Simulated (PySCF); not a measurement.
# NS (SMILES [N]=S): UM06-2X/cc-pVTZ

Aim: the energy change on altering one bond length of NS at UM06-2X/cc-pVTZ, from 2 runs. Input form: a Python script.

Program for the calculation: PySCF 2.14.0.

4 further runs of the same task are left out: 1 that didn't finish, 3 set aside as unsound or not needed. Runs told in other sessions of the task aren't counted.

### 1 The molecule

NS: 2 atoms, total charge 0, spin state doublet. As SMILES, `[N]=S`. The coordinates come from a GFN2-xTB relaxation.

Bond lengths: N1–S2 1.463 Å.

### 2 A single-point energy at UM06-2X/cc-pVTZ

run.py reads:

```python
from pyscf import gto, dft

mol = gto.M(
    atom=[
    ('N', (0.000000, 0.000000, 0.000000)),
    ('S', (0.000000, 0.000000, 1.463180)),
],
    basis='cc-pvtz',
    verbose=3,
    max_memory=1860,
    spin=1,
)

mf = dft.UKS(mol)
mf.xc = 'm06-2x'
mf.conv_tol = 1e-10
mf.grids.level = 5
mf.kernel()
if not mf.converged:
    mf = mf.newton().run(mf.mo_coeff, mf.mo_occ)

e_tot = mf.e_tot
print('E(%s) = %.9f' % ('M06-2X', e_tot))
```

Launch:

```bash
$ OMP_NUM_THREADS=1 python run.py
```

Output:

```text
WARN: HOMO -0.143055727034256 >= LUMO -0.14305572703425

converged SCF energy = -452.85838154323  <S^2> = 0.7573507  2S+1 = 2.0073372
E(M06-2X) = -452.858381543
```

It took 15 s on 1 thread of Arm Neoverse V2, shared host; peak memory 0.34 GiB.

### 3 The distorted shape, same level

input.py reads:

```python
from pyscf import gto, dft

mol = gto.M(
    atom='''
N      0.000000     0.000000    -1.755820
S      0.000000     0.000000     1.463180
''',
    spin=1,
    max_memory=1860,
    charge=0,
    verbose=4,
    basis='cc-pvtz',
)

mf = dft.UKS(mol, xc='m06-2x')
mf.grids.level = 5
mf.conv_tol = 1e-10
mf.kernel()
if not mf.converged:
    mf = mf.newton().run(mf.mo_coeff, mf.mo_occ)

e_tot = mf.e_tot
print('E = %.10f Eh' % e_tot)
```

Launch:

```bash
$ OMP_NUM_THREADS=1 python input.py
```

Output:

```text
PySCF version 2.14.0

[INPUT] num. atoms = 2
[INPUT] num. electrons = 23
[INPUT] charge = 0
[INPUT] spin (= nelec alpha-beta = 2S) = 1
[INPUT] symmetry False subgroup None
[INPUT] Mole.unit = angstrom
[INPUT] Symbol           X                Y                Z      unit          X                Y                Z       unit  Magmom
[INPUT]  1 N      0.000000000000   0.000000000000  -1.755820000000 AA    0.000000000000   0.000000000000  -3.318018924034 Bohr   0.0
[INPUT]  2 S      0.000000000000   0.000000000000   1.463180000000 AA    0.000000000000   0.000000000000   2.765009470941 Bohr   0.0

nuclear repulsion = 18.4118818338117
number of shells = 18
number of NR pGTOs = 101
number of NR cGTOs = 64
basis = cc-pvtz
ecp = {}

[... 33 lines left out ...]
[... the frontier-level lines of each cycle are left out ...]
[... 3 lines left out ...]
[... 5 lines left out ...]
[... 31 lines left out ...]
[... 3 lines left out ...]
[... 54 lines left out ...]
converged SCF energy = -452.689056021158  <S^2> = 2.7530936  2S+1 = 3.4658872
E = -452.6890560212 Eh
```

Wall time 23 s (1 thread of Arm Neoverse V2, shared host); peak memory 0.34 GiB.

### 4 Summary of results

Level: UM06-2X/cc-pVTZ.

| quantity | value |
| --- | --- |
| first shape: total energy | -452.85838 Eh |
| first shape: dipole moment | 1.94 D |
| first shape: HOMO energy (highest over α and β) | -7.26 eV |
| first shape: LUMO energy (lowest over α and β) | -2.34 eV |
| first shape: ⟨S²⟩ | 0.757 |
| distorted shape: total energy | -452.68906 Eh |
| distorted shape: dipole moment | 0.14 D |
| distorted shape: HOMO energy (highest over α and β) | -8.41 eV |
| distorted shape: LUMO energy (lowest over α and β) | -3.54 eV |
| distorted shape: ⟨S²⟩ | 2.753 |
| energy change with the N1–S2 bond stretched from 1.463 to 3.219 Å | 4.608 eV |

What this shows: With the N1–S2 bond stretched from 1.463 to 3.219 Å the energy rises by 4.61 eV (445 kJ/mol). The first shape isn't relaxed at this level, so the change isn't measured from a minimum. ⟨S²⟩ (distorted shape) is 2.75 where a pure doublet has 0.75: the reference is spin-contaminated.
